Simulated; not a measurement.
Input file:

```yaml
crystal:
  periodic: [false, false, false]
  atoms:
    - {symbol: B, position_ang: [0.000000, 0.000000, -1.435700]}
    - {symbol: N, position_ang: [0.000000, 0.000000, -0.178100]}
    - {symbol: Ga, position_ang: [0.000000, 0.000000, 1.613800]}
basis:
  gaussian: {orbitals: STO-3G, fitting: {mean_field: def2-universal-jkfit}, point_charges: [{charge: 0.50, position_ang: [4.487, -0.968, -0.073]}]}
magnetization: {spin_polarized: false, initial_magnetization: 1}
correlation: {active_space: {ras: {orbitals: [21, 1, 6], electrons: 63, max_holes: 2, max_particles: 2}, fixed_orbitals: true}}
```

```sh
$ dft run in.yaml --threads 1 --pin off --events-out ev --progress --plain --max-ram 2393MiB
```

**Question.** How does this run end?

**Answer.** Stopped by an error. The input was made wrong on purpose (electron count of the space is wrong), so the run isn't a sound calculation of what was asked.
```
418 factors; integrals over basis functions are off by at most 1.6e-2 eV
mean field evaluation 1: about -53844.6635 eV, gradient 3.1e1 eV
mean field evaluation 2: about -53835.1594 eV, gradient 5.7e1 eV
mean field evaluation 4: about -53845.9242 eV, gradient 2.0e1 eV
mean field evaluation 8: about -53848.5514 eV, gradient 1.8e1 eV
mean field evaluation 16: about -53850.5605 eV, gradient 5.5e-1 eV
mean field evaluation 32: about -53850.5746 eV, gradient 3.5e-1 eV
mean field evaluation 64: about -53843.9712 eV, gradient 1.7e1 eV
mean field evaluation 96: about -53848.6001 eV, gradient 7.5e0 eV
mean field evaluation 128: about -53848.9761 eV, gradient 3.9e0 eV
mean field evaluation 160: about -53849.0316 eV, gradient 1.6e0 eV
mean field -53850.59558055 eV, -1978.9728863407 hartree, gradient 4.9e-8 eV, S^2 0.750000; 16 other end points of the search recorded, 0 dependent functions left out
reference -53850.59558055 eV, -1978.9728863407 hartree; 22, 21 occupied and 6, 7 virtual orbitals, 418 factors
Error: 63 electrons in 28 orbitals form no window around the highest filled level of the reference
```

Cost: the run behind this (3 atoms in its input) lasted 3.5 s of wall time on one thread of Arm Neoverse V2. The host was shared, so the time is rough. The program was a development build.
